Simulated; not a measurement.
Reaction: C2H6 (ethane, SMILES CC) → 2 CH3 (SMILES [CH3], doublet) (the C-C bond breaks)
Each species at its own B3LYP-D3(BJ)/def2-TZVP minimum.

Total energies in hartree. Radicals and triplets start from unrestricted determinants; spin-orbit coupling is neglected. Cores are frozen in correlated methods. No relativity.

```csv
species,HF/cc-pVTZ,CCSD(T)/cc-pVTZ,HF/cc-pVQZ,CCSD(T)/cc-pVQZ,CCSD(T)/cc-pVDZ,CCSDT(Q)/cc-pVDZ
1: C2H6 (SMILES CC),-79.25979,-79.67444,-79.26503,-79.69871,-79.58229,-79.58331
"2: CH3 (SMILES [CH3], doublet)",-39.57748,-39.76098,-39.58026,-39.77245,-39.71583,-39.71634
```

Question: Work out the bond dissociation energy (enthalpy at 298 K, B3LYP-D3(BJ) rigid-rotor harmonic-oscillator terms) in kcal/mol: take Hartree-Fock from cc-pVQZ, extrapolate the CCSD(T) correlation energy as X^-3 (X = 3, 4), and add CCSDT(Q) - CCSD(T) in cc-pVDZ. The further terms named in the bracket sum to -0.01145 hartree. 1 hartree = 627.51 kcal/mol.

Answer: 
Species 1: correlation (64·(-0.43368) - 27·(-0.41465))/37 = -0.44757; step -0.00102; E1 = -79.26503 + (-0.44757) + (-0.00102) = -79.71362
Species 2: correlation (64·(-0.19219) - 27·(-0.18350))/37 = -0.19853; step -0.00051; E2 = -39.58026 + (-0.19853) + (-0.00051) = -39.77930
-1·E1 +2·E2 -0.01145 = 0.14357 hartree = 90.1 kcal/mol. From measured enthalpies of formation at 298 K: 90.0 kcal/mol (Active Thermochemical Tables 1.112 (ions: stationary electron), as tabulated in the package chemicals). The calculations leave out spin-orbit terms. The composite differs from it by +0.0 kcal/mol; core, relativistic and spin-orbit terms are not in it.
